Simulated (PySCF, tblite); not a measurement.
# A complex of bromide and 3 × water

A gas-phase complex of bromide and 3 × water; charge -1, singlet. The structure comes from a short search (6 tight-binding starts) and was relaxed by PBE0-D3(BJ)/def2-SVPD; another way of binding may lie lower. Frequencies by PBE0-D3(BJ)/def2-SVPD show no clear imaginary mode.

Parts: 1 = bromide ([Br-]), atoms 1, charge -1; 2 = water (O), atoms 2–4; 3 = water (O), atoms 5–7; 4 = water (O), atoms 8–10.

```tsv
atom	part	x (Å)	y (Å)	z (Å)
Br1	1	-1.174	0.772	-2.301
O2	2	1.874	2.121	-2.773
H3	2	1.672	1.945	-3.707
H4	2	1.160	1.620	-2.335
O5	3	-0.389	3.894	-3.256
H6	3	-0.926	3.161	-2.899
H7	3	0.497	3.632	-2.955
O8	4	0.259	1.824	-5.177
H9	4	-0.222	1.222	-4.580
H10	4	-0.033	2.687	-4.838
```

Contacts between parts, classed by geometry: H10···O5 2.021 Å (hydrogen bond, 149°); H3···O8 2.042 Å (hydrogen bond, 148°); H7···O2 2.052 Å (hydrogen bond, 147°); H6···Br1 2.475 Å (hydrogen bond, 150°); H4···Br1 2.483 Å (hydrogen bond, 150°); H9···Br1 2.510 Å (hydrogen bond, 149°).

Interaction energies are complex less parts, with the parts frozen as they stand in it; counterpoise-corrected, in kcal/mol (PySCF).

Problem. Give the interaction energy at each level run.

Solution. 
```json
{"level": "wB97M-D3(BJ)/def2-TZVPD", "interaction": "-43.33", "superposition error removed": "-0.49"}
{"level": "PBE0-D3(BJ)/def2-TZVPD", "interaction": "-45.02", "superposition error removed": "-0.49"}
{"level": "RI-MP2/def2-TZVPD", "interaction": "-39.53", "superposition error removed": "-3.41"}
```

Problem. What holds them together? Decompose the wB97M-D3(BJ)/def2-TZVPD energy: frozen parts, their antisymmetrised product, then relaxation.

Solution. electrostatic -65.7, Pauli repulsion +47.6, orbital relaxation -21.2, dispersion correction -4.6 kcal/mol, which sum to the value before the counterpoise correction; the Pauli term holds the exchange-correlation of the frozen density too. Of the attraction, 72 % is electrostatic, 23 % is orbital relaxation, 5 % is dispersion correction.

Problem. Are the pair energies additive?

Solution. The pairs sum to -43.75 kcal/mol (1–2 -12.3, 1–3 -12.3, 1–4 -12.2, 2–3 -2.3, 2–4 -2.3, 3–4 -2.3); the rest of +0.43 is a many-body weakening.

The parts were also relaxed and run alone, at the levels used for the complex: shieldings by PBE0/aug-pcSseg-2; core levels by delta-SCF with SCAN, aug-pcX-2 on the ionised atom and aug-pcseg-1 elsewhere, spin-free X2C.

Values alone: O8–H10 bond (Å): 0.961; shielding of H10 (ppm): 30.84; shielding of O5 (ppm): 327.6; shielding of H3 (ppm): 30.84; shielding of O8 (ppm): 327.6; O8 1s core level (eV): 539.78.

Problem. What does binding change?

Solution. 
```csv
property,alone,in the complex,change
O8–H10 bond (Å),0.961,0.973,+0.012
shielding of H10 (ppm),30.84,27.56,-3.29
shielding of O5 (ppm),327.6,279.4,-48.2
shielding of H3 (ppm),30.84,27.74,-3.10
shielding of O8 (ppm),327.6,280.9,-46.7
O8 1s core level (eV),539.78,534.48,-5.30
```

Problem. What are the binding energy from relaxed parts (wB97M-D3(BJ)/def2-TZVPD), and ΔH and ΔG of association at 298.15 K and 1 atm?

Solution. -42.12 kcal/mol, -35.30 with zero-point energy; ΔH -38.0 and ΔG -12.2 kcal/mol, from harmonic vibrations by PBE0-D3(BJ)/def2-SVPD with low modes damped.

Shieldings and excitations lack spin-orbit coupling, which matters at and next to atoms heavier than Zn.

Time and hardware: on one thread of Arm Neoverse N1, PBE0/aug-pcSseg-2 NMR shielding in PySCF, 2.1 min. The hosts were shared with other jobs.
